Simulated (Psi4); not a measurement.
# [NO2]+ (SMILES O=[N+]=O): revPBE/def2-TZVPPD

Aim: the energy change on altering one bond length of [NO2]+ at revPBE/def2-TZVPPD, from 2 runs. Input form: a QCSchema input.

Program for the calculation: Psi4 1.11.

### Step 1. The system as given

[NO2]+: 3 atoms, total charge +1, spin state singlet. As SMILES, `O=[N+]=O`. Geometry: relaxed at PBE0-D4/def2-TZVP.

Bond lengths: O1–N2 1.110 Å, N2–O3 1.110 Å. Angles: O1–N2–O3 180.0°.

### Step 2. A single-point energy at revPBE/def2-TZVPPD

The input, no2.json:

```json
{
  "schema_name": "qcschema_input",
  "schema_version": 1,
  "molecule": {
    "schema_name": "qcschema_molecule",
    "schema_version": 2,
    "symbols": ["O", "N", "O"],
    "geometry": [-1.08277527, 1.75181391, -0.3960488, -1.89e-05, -1.89e-05, 0.0, 1.08279417, -1.75179501, 0.3960488],
    "molecular_charge": 1,
    "molecular_multiplicity": 1,
    "fix_symmetry": "c1",
    "fix_com": true,
    "fix_orientation": true
  },
  "driver": "energy",
  "model": {
    "method": "revpbe",
    "basis": "def2-TZVPPD"
  },
  "keywords": {
    "puream": true,
    "e_convergence": 1e-09,
    "d_convergence": 1e-08,
    "scf_type": "pk",
    "dft_radial_points": 99,
    "dft_spherical_points": 590,
    "scf_properties": ["MAYER_INDICES", "LOWDIN_CHARGES", "WIBERG_LOWDIN_INDICES"]
  }
}
```

Launch:

```bash
$ psi4 --qcschema no2.json -n 1 --memory 1600MB
```

stdout:

```text
[...]
  Running in c1 symmetry.
[...]
  Nuclear repulsion =   68.664162361828446
[...]
  Multiplicity = 1
[...]
  Nalpha       = 11
  Nbeta        = 11
[...]
    Number of basis functions: 117
[...]
   @RKS iter   1:  -204.73181900880934    5.26033e-01   3.56504e-03 ADIIS/DIIS
[...]
   @RKS iter   9:  -204.78599175138015   -4.06999e-11   2.92839e-09 DIIS
[...]
    Orbital Energies [Eh]
    ---------------------
    Doubly Occupied:
       1A    -19.274377     2A    -19.274336     3A    -14.635376
       4A     -1.619497     5A     -1.519349     6A     -0.935449
       7A     -0.923160     8A     -0.923160     9A     -0.875616
      10A     -0.714253    11A     -0.714253
[...]
  @RKS Final Energy:  -204.78599175138015
   => Energetics <=
    Nuclear Repulsion Energy =             68.6641623618284456
    One-Electron Energy =                -407.0572579083604978
    Two-Electron Energy =                 157.2289336065758789
    DFT Exchange-Correlation Energy =     -23.6218298114239893
    Empirical Dispersion Energy =           0.0000000000000000
    VV10 Nonlocal Energy =                  0.0000000000000000
    Total Energy =                       -204.7859917513801520
[...]
 Multipole Moments:
 ------------------------------------------------------------------------------------
     Multipole            Electronic (a.u.)      Nuclear  (a.u.)        Total (a.u.)
 ------------------------------------------------------------------------------------
 L = 1.  Multiply by 2.5417464519 to convert [e a0] to [Debye]
 Dipole X            :         -0.0000192            0.0000189           -0.0000003
 Dipole Y            :         -0.0000365            0.0000189           -0.0000176
 Dipole Z            :          0.0000024            0.0000000            0.0000024
 Magnitude           :                                                    0.0000177
[...]
```

The result, in JSON:

```text
{
 "driver": "energy",
 "model": {
  "method": "revpbe",
  "basis": "def2-TZVPPD"
 },
 "success": true,
 "return_result": -204.78599175138015,
 "properties": {
  "calcinfo_nbasis": 117,
  "calcinfo_nmo": 117,
  "calcinfo_nalpha": 11,
  "calcinfo_nbeta": 11,
  "calcinfo_natom": 3,
  "nuclear_repulsion_energy": 68.66416236182845,
  "return_energy": -204.78599175138015,
  "scf_one_electron_energy": -407.0572579083605,
  "scf_two_electron_energy": 157.22893360657588,
  "scf_xc_energy": -23.62182981142399,
  "scf_dipole_moment": [-2.505051857060181e-07, -1.755821630888832e-05, 2.4182332797884065e-06],
  "scf_total_energy": -204.78599175138015,
  "scf_iterations": 9
 }
}
```

It took 9.9 s on 1 thread of Intel Xeon 6975P-C (Granite Rapids), shared host; peak memory 0.67 GiB.

### Step 3. The distorted shape, same level

The input, input.json:

```json
{
  "schema_name": "qcschema_input",
  "schema_version": 1,
  "molecule": {
    "schema_name": "qcschema_molecule",
    "schema_version": 2,
    "symbols": ["O", "N", "O"],
    "geometry": [-1.62418937, 2.62778701, -0.59408643, -1.89e-05, -1.89e-05, 0.0, 1.08279417, -1.75179501, 0.3960488],
    "molecular_charge": 1,
    "molecular_multiplicity": 1,
    "fix_symmetry": "c1"
  },
  "driver": "energy",
  "model": {
    "method": "revpbe",
    "basis": "def2-TZVPPD"
  },
  "keywords": {
    "puream": true,
    "e_convergence": 1e-09,
    "d_convergence": 1e-08,
    "scf_type": "pk",
    "dft_radial_points": 99,
    "dft_spherical_points": 590,
    "scf_properties": ["WIBERG_LOWDIN_INDICES", "QUADRUPOLE", "MAYER_INDICES"]
  }
}
```

Launch:

```bash
$ psi4 --qcschema input.json -n 1 --memory 1600MB
```

stdout:

```text
[...]
  Running in c1 symmetry.
[...]
  Nuclear repulsion =   56.710993414458372
[...]
  Multiplicity = 1
[...]
  Nalpha       = 11
  Nbeta        = 11
[...]
    Number of basis functions: 117
[...]
   @RKS iter   1:  -204.53560974624429    6.28735e-02   3.65992e-03 ADIIS/DIIS
[...]
   @RKS iter  13:  -204.63023414104615   -8.64020e-12   9.71772e-10 DIIS
[...]
    Orbital Energies [Eh]
    ---------------------
    Doubly Occupied:
       1A    -19.332850     2A    -19.238833     3A    -14.613564
       4A     -1.597789     5A     -1.223081     6A     -0.989266
       7A     -0.874896     8A     -0.874896     9A     -0.860812
      10A     -0.624417    11A     -0.624417
[...]
  @RKS Final Energy:  -204.63023414104615
   => Energetics <=
    Nuclear Repulsion Energy =             56.7109934144583718
    One-Electron Energy =                -384.1436848713192944
    Two-Electron Energy =                 146.1154794816456501
    DFT Exchange-Correlation Energy =     -23.3130221658308692
    Empirical Dispersion Energy =           0.0000000000000000
    VV10 Nonlocal Energy =                  0.0000000000000000
    Total Energy =                       -204.6302341410461452
[...]
 Multipole Moments:
 ------------------------------------------------------------------------------------
     Multipole            Electronic (a.u.)      Nuclear  (a.u.)        Total (a.u.)
 ------------------------------------------------------------------------------------
 L = 1.  Multiply by 2.5417464519 to convert [e a0] to [Debye]
 Dipole X            :          0.0000025            0.0000001            0.0000026
 Dipole Y            :         -0.0000001           -0.0000000           -0.0000001
 Dipole Z            :         -0.4948262            0.0013724           -0.4934538
 Magnitude           :                                                    0.4934538
 L = 2.  Multiply by 1.3450342976 to convert [e a0^2] to [Debye ang]
 Quadrupole XX       :        -10.0058423            0.0000000          -10.0058423
 Quadrupole XY       :          0.0000000           -0.0000000           -0.0000000
[...]
```

The result, in JSON:

```text
{
 "driver": "energy",
 "model": {
  "method": "revpbe",
  "basis": "def2-TZVPPD"
 },
 "success": true,
 "return_result": -204.63023414104615,
 "properties": {
  "calcinfo_nbasis": 117,
  "calcinfo_nmo": 117,
  "calcinfo_nalpha": 11,
  "calcinfo_nbeta": 11,
  "calcinfo_natom": 3,
  "nuclear_repulsion_energy": 56.71099341445837,
  "return_energy": -204.63023414104615,
  "scf_one_electron_energy": -384.1436848713193,
  "scf_two_electron_energy": 146.11547948164565,
  "scf_xc_energy": -23.31302216583087,
  "scf_dipole_moment": [2.5768191434398703e-06, -1.0854195464781698e-07, -0.4934538423568182],
  "scf_total_energy": -204.63023414104615,
  "scf_iterations": 13
 }
}
```

Run time: 11 s. Hardware: 1 thread of Intel Xeon 6975P-C (Granite Rapids), shared host; peak memory 0.67 GiB.

### Step 4. What came out

Level: revPBE/def2-TZVPPD.

```
                                                         quantity          value
                                        first shape: total energy  -204.78599 Eh
                                         first shape: HOMO energy      -19.44 eV
                                         first shape: LUMO energy      -11.81 eV
                                       first shape: HOMO–LUMO gap        7.63 eV
                                    distorted shape: total energy  -204.63023 Eh
                                     distorted shape: HOMO energy      -16.99 eV
                                     distorted shape: LUMO energy      -14.99 eV
                                   distorted shape: HOMO–LUMO gap        2.00 eV
energy change with the O1–N2 bond stretched from 1.110 to 1.665 Å       4.238 eV
```

With the O1–N2 bond stretched from 1.110 to 1.665 Å the energy rises by 4.24 eV (409 kJ/mol). The first shape isn't relaxed at this level, so the change isn't measured from a minimum.
